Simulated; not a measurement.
The input, for the program:

```yaml
crystal:
  periodic: [false, false, false]
  atoms:
    - {symbol: Hf, position_ang: [0.000000, 0.000000, 0.000000]}
    - {symbol: H, position_ang: [0.000000, 0.000000, 2.486000]}
basis:
  gaussian: {orbitals: def2-TZVP}
magnetization: {spin_polarized: false, initial_magnetization: 1}
correlation: {method: fic_mrcisd_q, electrons: outside_noble_gas, active_space: {window: {electrons: 3, orbitals: 3}}}
```

```sh
$ dft run in.yaml --threads 1 --pin off --events-out ev --progress --plain --max-ram 2393MiB
```

**Question.** Roughly how long does this take on 1 thread of Arm Neoverse V2, shared host, and how much host memory?

**Answer.** 4.4 s wall and 0.1 GiB.

```
410 factors; integrals over basis functions are off by at most 1.1e-3 eV
mean field evaluation 1: about -1300.8689 eV, gradient 1.5e1 eV
mean field evaluation 2: about -1300.8777 eV, gradient 1.5e1 eV
mean field evaluation 4: about -1303.0039 eV, gradient 1.9e0 eV
mean field evaluation 8: about -1303.0519 eV, gradient 4.2e-1 eV
mean field evaluation 16: about -1303.0577 eV, gradient 2.6e-6 eV
mean field evaluation 32: about -1303.2586 eV, gradient 6.9e-2 eV
mean field evaluation 64: about -1302.6984 eV, gradient 3.7e-6 eV
mean field evaluation 96: about -1302.7013 eV, gradient 7.7e-1 eV
mean field evaluation 128: about -1303.2584 eV, gradient 9.2e-2 eV
mean field evaluation 160: about -1302.6984 eV, gradient 1.1e-4 eV
...
contracted CI cycle   5: correlation -1.80169341 eV, -0.0662110116 hartree, residual 2.71e-1 eV
contracted CI cycle   6: correlation -1.80502351 eV, -0.0663333906 hartree, residual 1.63e-1 eV
contracted CI cycle   7: correlation -1.80607430 eV, -0.0663720062 hartree, residual 8.70e-2 eV
contracted CI cycle   8: correlation -1.80639998 eV, -0.0663839747 hartree, residual 5.19e-2 eV
contracted CI cycle   9: correlation -1.80652000 eV, -0.0663883857 hartree, residual 3.01e-2 eV
contracted CI cycle  10: correlation -1.80655474 eV, -0.0663896622 hartree, residual 1.45e-2 eV
contracted CI cycle  11: correlation -1.80656282 eV, -0.0663899590 hartree, residual 7.80e-3 eV
contracted CI cycle  12: correlation -1.80656512 eV, -0.0663900437 hartree, residual 3.81e-3 eV
contracted CI cycle  13: correlation -1.80656573 eV, -0.0663900660 hartree, residual 2.00e-3 eV
contracted CI cycle  14: correlation -1.80656588 eV, -0.0663900716 hartree, residual 9.74e-4 eV
state -1303.75211928 eV, -47.9120066687 hartree; corrected -1305.76466143 eV, -47.9859662284 hartree
state -1303.87568123 eV, -47.9165474866 hartree; corrected -1305.86677580 eV, -47.9897188625 hartree
2 active orbitals were swapped for others, from the solution at -1303.75070104 eV, -47.9119545493 hartree to that at -1303.87566305 eV, -47.9165468182 hartree; typed "places" are swapped only where nearly empty or full, and so, without "given_window_search", are "orbital_numbers", "shells" and a window whose orbitals a file names under [Active]
Total energy: -1305.86677580 eV, -47.9897188625 hartree
```

For the same geometry and basis full CI lies 42.9 meV higher.
